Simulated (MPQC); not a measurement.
**SiH3Cl (chlorosilane): levels of theory compared**

We compute a comparison of 5 runs (HF/STO-3G, HF/def2-SVP, PBE0/3-21G, PBE0/def2-SVP, BP86/aug-cc-pVDZ) of SiH3Cl (chlorosilane). 

The calculation is run with MPQC 2.3.1.

## 1. The system as given

SiH3Cl has 5 atoms, charge 0, and is taken as a singlet. SMILES: `[SiH3]Cl`. The coordinates come from a PBE0-D4/def2-TZVP relaxation.

Bond lengths: Si1–Cl2 2.054 Å, Si1–H3 1.481 Å, Si1–H4 1.481 Å, Si1–H5 1.481 Å. Angles: Cl2–Si1–H3 108.5°, Cl2–Si1–H4 108.5°, Cl2–Si1–H5 108.5°, H3–Si1–H4 110.4°, H3–Si1–H5 110.4°, H4–Si1–H5 110.4°.

## 2. Energy and forces at HF/STO-3G (run 1)

The input, input.in:

```
molecule<Molecule>: (
  symmetry = c1
  unit = angstrom
  { atoms geometry } = {
    Si [ -0.112000     0.018600    -0.030900 ]
    Cl [ 1.838300    -0.513500     0.329900 ]
    H  [ -0.950900    -0.488300     1.079100 ]
    H  [ -0.534700    -0.585700    -1.314900 ]
    H  [ -0.190800     1.495400    -0.104700 ]
  }
)
basis<GaussianBasisSet>: (
  name = "STO-3G"
  molecule = $:molecule
  basisdir = "."
  puream = yes
)
mpqc: (
  checkpoint = no
  savestate = no
  restart = no
  do_energy = yes
  do_gradient = yes
  optimize = no
  mole<CLHF>: (
    molecule = $:molecule
    basis = $:basis
    total_charge = 0
    memory = 1000000000
    print_evals = yes
    print_npa = yes
    maxiter = 120
    value_accuracy = 1e-08
    guess_wavefunction<CLHF>: (
      molecule = $:molecule
      total_charge = 0
      memory = 1000000000
      value_accuracy = 1e-3
      basis<GaussianBasisSet>: (
        name = "STO-2G"
        molecule = $:molecule
      )
    )
  )
)
```

The basis set STO-3G is read from a file made from the Basis Set Exchange's data (not shown).

Run with:

```console
$ mpqc input.in > input.out
```

Standard output:

```text
MPQC: Massively Parallel Quantum Chemistry
[...]
      CLSCF::init: total charge = 0
[...]
      nbasis = 21
[...]
      iter     1 energy = -721.3431510451 delta = 5.42121e-01
[...]
  LUMO is    18   A =   0.352133
  total scf energy = -741.9721813008
[...]
Value of the MolecularEnergy: -741.9721813008
  Gradient of the MolecularEnergy:
      1    0.0466534991
      2   -0.0127106540
      3    0.0085831090
      4   -0.0159916679
      5    0.0043607717
      6   -0.0029545516
      7   -0.0182390668
      8   -0.0100694014
      9    0.0224938838
     10   -0.0097221854
     11   -0.0120408753
     12   -0.0264139681
[...]
      symmetry = c1
[...]
```

Wall time 0.2 s (1 thread of Arm Neoverse V1, shared host).

## 3. Energy and forces at HF/def2-SVP (run 2)

The input, run.in:

```
% ClH3Si
molecule<Molecule>: (
   symmetry = c1
   unit = bohr
   { atoms geometry } = {
      Si [ -0.21164933 0.03514891 -0.05839254 ]
      Cl [ 3.47388353 -0.97037436 0.62342065 ]
      H  [ -1.79694057 -0.92275327 2.03920346 ]
      H  [ -1.01043656 -1.10681259 -2.48480088 ]
      H  [ -0.36055974 2.82589645 -0.19785433 ]
   }
)
basis<GaussianBasisSet>: (
   name = "def2-SVP"
   molecule = $:molecule
   basisdir = "."
   puream = yes
)
mpqc: (
   checkpoint = no
   savestate = no
   restart = no
   do_energy = yes
   do_gradient = yes
   optimize = no
   mole<CLHF>: (
      molecule = $:molecule
      basis = $:basis
      total_charge = 0
      memory = 1000000000
      print_evals = yes
      print_npa = yes
      maxiter = 120
      value_accuracy = 1e-08
      guess_wavefunction<ExtendedHuckelWfn>: (
         molecule = $:molecule
         total_charge = 0
         multiplicity = 1
         basis<GaussianBasisSet>: (
            name = "STO-3G"
            molecule = $:molecule
         )
      )
   )
)
```

The basis set def2-SVP is read from a file made from the Basis Set Exchange's data (not shown).

Run with:

```console
$ mpqc run.in > run.out
```

Standard output:

```text
MPQC: Massively Parallel Quantum Chemistry
[...]
  CLSCF::init: total charge = 0
[...]
  nbasis = 51
[...]
  iter     1 energy = -747.8572769225 delta = 2.02824e-01
[...]
  LUMO is    18   A =   0.142227
  total scf energy = -749.9830008913
[...]
Value of the MolecularEnergy: -749.9830008913
  Gradient of the MolecularEnergy:
      1    0.0083266741
      2   -0.0022588585
      3    0.0015043192
      4   -0.0077190264
      5    0.0021039697
      6   -0.0014247433
      7   -0.0009581611
      8   -0.0011558168
      9    0.0022567611
     10   -0.0001515259
     11   -0.0013267265
     12   -0.0023166492
[...]
      symmetry = c1
[...]
```

It took 2.2 s on 1 thread of Arm Neoverse V1, shared host; peak memory 0.11 GiB.

Runs 3 to 4 aren't shown in full; the table further down has their settings and results.

## 4. Energy and gradient at BP86/aug-cc-pVDZ (run 5)

The input, run.in:

```
molecule<Molecule>: (
    symmetry = c1
    unit = angstrom
    { atoms geometry } = {
        Si [ -0.112000       0.018600      -0.030900 ]
        Cl [ 1.838300      -0.513500       0.329900 ]
        H  [ -0.950900      -0.488300       1.079100 ]
        H  [ -0.534700      -0.585700      -1.314900 ]
        H  [ -0.190800       1.495400      -0.104700 ]
    }
)
basis<GaussianBasisSet>: (
    name = "aug-cc-pVDZ"
    molecule = $:molecule
    basisdir = "."
    puream = yes
)
mpqc: (
    checkpoint = no
    savestate = no
    restart = no
    do_energy = yes
    do_gradient = yes
    optimize = no
    mole<CLKS>: (
        molecule = $:molecule
        basis = $:basis
        total_charge = 0
        memory = 1000000000
        print_evals = yes
        print_npa = yes
        maxiter = 120
        value_accuracy = 1e-08
        functional<StdDenFunctional>: ( name = "BP86" )
        integrator<RadialAngularIntegrator>: ( grid = xfine )
        guess_wavefunction<CLHF>: (
            molecule = $:molecule
            total_charge = 0
            memory = 1000000000
            value_accuracy = 1e-3
            basis<GaussianBasisSet>: (
                name = "STO-3G"
                molecule = $:molecule
            )
        )
    )
)
```

The basis set aug-cc-pVDZ is read from a file made from the Basis Set Exchange's data (not shown).

Run with:

```console
$ mpqc run.in > run.out
```

Standard output:

```text
MPQC: Massively Parallel Quantum Chemistry
[...]
      CLSCF::init: total charge = 0
[...]
      nbasis = 21
[...]
      iter     1 energy = -741.6252899618 delta = 5.41302e-01
[...]
  Integrated electron density error = 0.000136207690
  iter     1 energy = -751.3111157302 delta = 1.62154e-01
  Integrated electron density error = -0.000016785219
  iter     2 energy = -751.5276106642 delta = 6.42559e-02
[...]
  Integrated electron density error = 0.000000239088
  iter    12 energy = -751.6014752278 delta = 4.08535e-07
  Integrated electron density error = 0.000000239088
  iter    13 energy = -751.6014752278 delta = 1.30591e-07
  Integrated electron density error = 0.000000239099
  iter    14 energy = -751.6014752278 delta = 2.72544e-08
[...]
  LUMO is    18   A =  -0.044477
  total scf energy = -751.6014752278
[...]
  Integrated electron density error = 0.000000208097
  Total Gradient:
[...]
Value of the MolecularEnergy: -751.6014752278
  Gradient of the MolecularEnergy:
      1    0.0119907659
      2   -0.0032612198
      3    0.0021873427
      4   -0.0182253160
      5    0.0049715736
      6   -0.0033712134
      7    0.0040044022
      8    0.0025236460
      9   -0.0054797180
     10    0.0019644252
     11    0.0030185085
     12    0.0063220615
[...]
        symmetry = c1
[...]
```

Wall time 80 s (1 thread of Arm Neoverse V1, shared host); peak memory 0.57 GiB.

## 5. Overview of the runs

| run | level | starting guess | integration grid | energy (Eh) | HOMO energy (eV) | LUMO energy (eV) | HOMO–LUMO gap (eV) | wall time |
| --- | --- | --- | --- | --- | --- | --- | --- | --- |
| 1 | HF/STO-3G | STO-2G | – | -741.972181 | -10.15 | 9.58 | 19.73 | 0.2 s |
| 2 | HF/def2-SVP | huckel STO-3G | – | -749.983001 | -12.21 | 3.87 | 16.08 | 2.2 s |
| 3 | PBE0/3-21G | MINI (Huzinaga) | xfine | -747.469299 | -8.99 | -0.21 | 8.79 | 8.1 s |
| 4 | PBE0/def2-SVP | STO-3G | xfine | -751.013594 | -8.87 | 0.32 | 9.19 | 19 s |
| 5 | BP86/aug-cc-pVDZ | STO-3G | xfine | -751.601475 | -7.76 | -1.21 | 6.55 | 80 s |

## 6. What came out

| quantity | value |
| --- | --- |
| run 5: total energy | -751.60148 Eh |
| run 5: HOMO energy | -7.76 eV |
| run 5: LUMO energy | -1.21 eV |
| run 5: HOMO–LUMO gap | 6.55 eV |
| run 5: largest force on an atom | 0.987 eV/Å |

**Reading.** The HOMO–LUMO gap runs from 6.55 eV (BP86/aug-cc-pVDZ) to 19.73 eV (HF/STO-3G). The two ends differ in method and basis. Totals of different functionals can't be ranked against each other. In run 1 the basis is minimal, so dipoles, gaps and forces are rough. All runs together took 1.8 min, the longest 80 s.
